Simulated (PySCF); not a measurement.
PySCF was given this input:
```python
from pyscf import gto, scf, dft

mol = gto.Mole()
mol.atom = '''
    C    -0.004161    0.006410    0.418625
    C    -0.002093   -0.803829   -0.823336
    C     0.018426    0.691366   -0.931558
    C    -0.016515    0.039816    1.679741
    H    -0.913340   -1.326673   -1.078227
    H     0.900249   -1.350230   -1.059838
    H     0.937302    1.183945   -1.212994
    H    -0.881453    1.207569   -1.231435
    H    -0.016700    0.682813    2.521659
'''
mol.basis = 'def2-sv(p)'
mol.charge = 1
mol.spin = 2
mol.verbose = 4
mol.build()

mf = dft.ROKS(mol)
mf.xc = 'pbe0'
mf.kernel()
mf.analyze()
```

Give the nuclear repulsion energy at the level PySCF with PBE0/def2-SV(P).

102.7324 Eh

Predict the number of basis functions from PBE0/def2-SV(P).

66

Predict the total energy from PBE0/def2-SV(P).

-154.598059 Ha

These values belong to the state on which the SCF converged, which isn't shown to be the lowest.
